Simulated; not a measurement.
# C3H6F2 (1,3-difluoropropane) at HSE06/cc-pVDZ

Aim: the energy change on altering one bond length of C3H6F2 (1,3-difluoropropane) at HSE06/cc-pVDZ, from 2 runs. 

The results are computed with an electronic-structure code.

49 further runs of the same task are left out: 49 set aside as unsound or not needed.

## 1. Starting point

The species is C3H6F2 (11 atoms), meant as a singlet with charge 0. As SMILES, `FCCCF`. The coordinates come from a PBE0-D4/def2-TZVP relaxation. This is one conformer, not always the lowest.

Bond lengths: F1–C2 1.383 Å, C2–C3 1.509 Å, C3–C4 1.507 Å, C4–F5 1.386 Å, C2–H6 1.096 Å, C2–H7 1.093 Å, C3–H8 1.093 Å, C3–H9 1.095 Å, C4–H10 1.095 Å, C4–H11 1.093 Å. Some angles: F1–C2–C3 109.8°, C2–C3–C4 112.4°, C3–C4–F5 110.3°, F1–C2–H6 107.7°, F1–C2–H7 107.9°, C3–C2–H6 111.1°, C3–C2–H7 111.3°, C2–C3–H8 109.6°, C2–C3–H9 109.3°, C4–C3–H8 109.6°.

## 2. A single-point energy at HSE06/cc-pVDZ

run.yaml reads:

```yaml
crystal:
  periodic: [false, false, false]
  atoms:
    - {symbol: F, position_ang: [-1.964400, 1.432700, -0.107100]}
    - {symbol: C, position_ang: [-0.715300, 1.000700, 0.300600]}
    - {symbol: C, position_ang: [-0.375000, -0.298800, -0.387800]}
    - {symbol: C, position_ang: [0.967500, -0.838200, 0.034700]}
    - {symbol: F, position_ang: [1.975600, 0.040200, -0.331200]}
    - {symbol: H, position_ang: [-0.744500, 0.875300, 1.388600]}
    - {symbol: H, position_ang: [0.008000, 1.781800, 0.054100]}
    - {symbol: H, position_ang: [-0.388200, -0.154300, -1.471600]}
    - {symbol: H, position_ang: [-1.138100, -1.046200, -0.147100]}
    - {symbol: H, position_ang: [1.026200, -0.968100, 1.120800]}
    - {symbol: H, position_ang: [1.173400, -1.798000, -0.445900]}
basis:
  gaussian:
    orbitals: cc-pVDZ
hamiltonian:
  xc: hse06
accuracy: high
output: {orbitals: {seedname: orbitals}}
```

The run is started by

```sh
dft run run.yaml --threads 1 --pin off --max-ram 3480MiB --events-out events.jsonl --progress --plain --runs-dir runs
```

Log:

```text
Warning: RAYON_NUM_THREADS=1 ignored (pool sized by the plan → 1); use --threads N
Functional definition: HSE06
  name "HSE06"
  parameter a = 0.25
  parameter omega = 0.11/bohr
  exchange = pbe_x - a*pbe_x_sr(omega) + a*exact_x_sr(omega)
  correlation = pbe_c
2402 factors; integrals over basis functions are off by at most 3.6e-9 eV
93 factors; integrals over basis functions are off by at most 1.1e-9 eV
mean field evaluation 1: about -8629.2148 eV, gradient 4.1e1 eV
mean field evaluation 2: about -8628.8519 eV, gradient 4.2e1 eV
mean field evaluation 4: about -8633.0205 eV, gradient 1.9e0 eV
mean field evaluation 8: about -8633.2923 eV, gradient 1.6e-1 eV
mean field evaluation 16: about -8633.2923 eV, gradient 8.1e-5 eV
mean field -8633.29232058 eV, -317.2676409258 hartree, gradient 9.3e-8 eV, S^2 0.000000; 0 other end points of the search recorded, 0 dependent functions left out
reference -8633.29232363 eV, -317.2676410376 hartree; 21, 21 occupied and 79, 79 virtual orbitals, 2402 factors
Total energy: -8633.29232363 eV, -317.2676410376 hartree
```

It took 11 s on 1 thread of Arm Neoverse V1, shared host; peak memory 0.37 GiB.

## 3. The distorted shape, same level

run.yaml reads:

```yaml
crystal:
  periodic: [false, false, false]
  atoms:
    - {symbol: F, position_ang: [-2.015456, 1.627666, -0.003818]}
    - {symbol: C, position_ang: [-0.766356, 1.195666, 0.403882]}
    - {symbol: C, position_ang: [-0.375000, -0.298800, -0.387800]}
    - {symbol: C, position_ang: [0.967500, -0.838200, 0.034700]}
    - {symbol: F, position_ang: [1.975600, 0.040200, -0.331200]}
    - {symbol: H, position_ang: [-0.795556, 1.070266, 1.491882]}
    - {symbol: H, position_ang: [-0.043056, 1.976766, 0.157382]}
    - {symbol: H, position_ang: [-0.388200, -0.154300, -1.471600]}
    - {symbol: H, position_ang: [-1.138100, -1.046200, -0.147100]}
    - {symbol: H, position_ang: [1.026200, -0.968100, 1.120800]}
    - {symbol: H, position_ang: [1.173400, -1.798000, -0.445900]}
basis:
  gaussian: {orbitals: cc-pVDZ}
hamiltonian: {xc: {name: HSE06}}
accuracy: high
output: {orbitals: {seedname: orbitals}}
```

The run is started by

```sh
dft run run.yaml --threads 1 --pin off --max-ram 3480MiB --events-out events.jsonl --progress --plain --runs-dir runs
```

Log (excerpt; [...] marks lines left out):

```text
Warning: RAYON_NUM_THREADS=1 ignored (pool sized by the plan → 1); use --threads N
[... 6 set-up lines as earlier in the session ...]
2395 factors; integrals over basis functions are off by at most 3.5e-9 eV
94 factors; integrals over basis functions are off by at most 1.2e-9 eV
mean field evaluation 1: about -8629.1382 eV, gradient 3.8e1 eV
mean field evaluation 2: about -8628.9373 eV, gradient 3.9e1 eV
mean field evaluation 4: about -8632.5086 eV, gradient 1.8e0 eV
mean field evaluation 8: about -8632.7811 eV, gradient 2.5e-1 eV
mean field evaluation 16: about -8632.7812 eV, gradient 1.0e-4 eV
mean field -8632.78122640 eV, -317.2488585610 hartree, gradient 4.3e-8 eV, S^2 0.000000; 0 other end points of the search recorded, 0 dependent functions left out
reference -8632.78122941 eV, -317.2488586715 hartree; 21, 21 occupied and 79, 79 virtual orbitals, 2395 factors
Total energy: -8632.78122941 eV, -317.2488586715 hartree
```

It took 11 s on 1 thread of Arm Neoverse V1, shared host; peak memory 0.37 GiB.

## 4. Summary of results

Level: HSE06/cc-pVDZ.

| quantity | value |
| --- | --- |
| first shape: total energy | -317.26764 Eh |
| first shape: HOMO energy | -8.66 eV |
| first shape: LUMO energy | 1.45 eV |
| first shape: HOMO–LUMO gap | 10.10 eV |
| distorted shape: total energy | -317.24886 Eh |
| distorted shape: HOMO energy | -8.25 eV |
| distorted shape: LUMO energy | 1.47 eV |
| distorted shape: HOMO–LUMO gap | 9.72 eV |
| energy change with the C2–C3 bond stretched from 1.509 to 1.736 Å | 0.511 eV |

**Reading.** With the C2–C3 bond stretched from 1.509 to 1.736 Å the energy rises by 0.51 eV (11.8 kcal/mol). The first shape isn't relaxed at this level, so the change isn't measured from a minimum.
